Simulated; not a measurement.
The input, for the program:

```yaml
crystal:
  periodic: [false, false, false]
  atoms:
    - {symbol: C, position_ang: [-1.856904, 0.000000, 0.000000]}
    - {symbol: H, position_ang: [-2.220110, 1.027301, 0.000000]}
    - {symbol: H, position_ang: [-2.220110, -0.513650, 0.889668]}
    - {symbol: H, position_ang: [-2.220110, -0.513650, -0.889669]}
    - {symbol: H, position_ang: [-0.444904, 0.000000, 0.000000]}
    - {symbol: Si, position_ang: [1.049096, 0.000000, 0.000000]}
basis:
  gaussian: {orbitals: "6-31G*"}
magnetization: {spin_polarized: true, initial_magnetization: 2}
correlation: {method: bccd_t, electrons: outside_noble_gas, diis_vectors: 12}
scf: {lower_state_search: full}
```

```sh
$ dft run in.yaml --threads 1 --pin off --events-out ev --progress --plain --max-ram 2393MiB
```

The program prints:

```
435 factors; integrals over basis functions are off by at most 8.6e-4 eV
mean field evaluation 1: about -8948.9785 eV, gradient 1.5e1 eV
mean field evaluation 2: about -8948.9963 eV, gradient 1.5e1 eV
mean field evaluation 4: about -8950.5615 eV, gradient 2.1e0 eV
mean field evaluation 8: about -8950.6536 eV, gradient 1.4e-1 eV
mean field evaluation 16: about -8950.6544 eV, gradient 1.0e-3 eV
mean field evaluation 32: about -8951.2124 eV, gradient 7.4e-6 eV
mean field evaluation 64: about -8950.6854 eV, gradient 5.1e-1 eV
mean field evaluation 96: about -8950.1359 eV, gradient 6.3e0 eV
mean field evaluation 128: about -8948.9962 eV, gradient 1.5e1 eV
mean field evaluation 160: about -8950.6544 eV, gradient 3.5e-4 eV
mean field evaluation 192: about -8950.1406 eV, gradient 5.6e0 eV
mean field evaluation 224: about -8951.2124 eV, gradient 4.2e-3 eV
mean field evaluation 256: about -8947.2507 eV, gradient 6.9e-4 eV
mean field evaluation 288: about -8951.2123 eV, gradient 5.5e-2 eV
mean field -8951.21244443 eV, -328.9509899832 hartree, gradient 2.5e-6 eV, S^2 2.049499; 13 other end points of the search recorded, 0 dependent functions left out
determinant -8951.21244443 eV, -328.9509899832 hartree, with singles and doubles -8957.38992757 eV, -329.1780083011 hartree
determinant -8950.65437776 eV, -328.9304814113 hartree, with singles and doubles -8956.69382303 eV, -329.1524269311 hartree
6 core orbitals not correlated: weight in the atoms' cores, before any rotation towards them, 1.000 or more for the frozen orbitals, at most 0.000 for the correlated occupied ones
reference -8951.21244443 eV, -328.9509899832 hartree; 7, 5 occupied and 29, 31 virtual orbitals, 435 factors
second order -5.16946714 eV of doubles, -0.00000000 eV of singles
cycle   1  -6.16796981 eV  change    9.5e-3 eV  update   1.1e-2
cycle   2  -6.16272241 eV  change    5.2e-3 eV  update   3.9e-3
cycle   3  -6.16280322 eV  change   -8.1e-5 eV  update   2.7e-3
cycle   4  -6.16186753 eV  change    9.4e-4 eV  update   1.7e-3
cycle   5  -6.16239743 eV  change   -5.3e-4 eV  update   7.7e-4
cycle   6  -6.16264823 eV  change   -2.5e-4 eV  update   3.1e-4
cycle   7  -6.16266408 eV  change   -1.6e-5 eV  update   1.1e-4
cycle   8  -6.16265199 eV  change    1.2e-5 eV  update   4.1e-5
cycle   9  -6.16263523 eV  change    1.7e-5 eV  update   1.8e-5
cycle  10  -6.16263140 eV  change    3.8e-6 eV  update   7.4e-6
perturbative correction -0.19538320 eV, -0.0071802003 hartree
Total energy: -8957.57045904 eV, -329.1846427103 hartree
```

Ran on 1 thread of Arm Neoverse V2, shared host: 2.9 s wall, 0.22 GiB peak host memory.
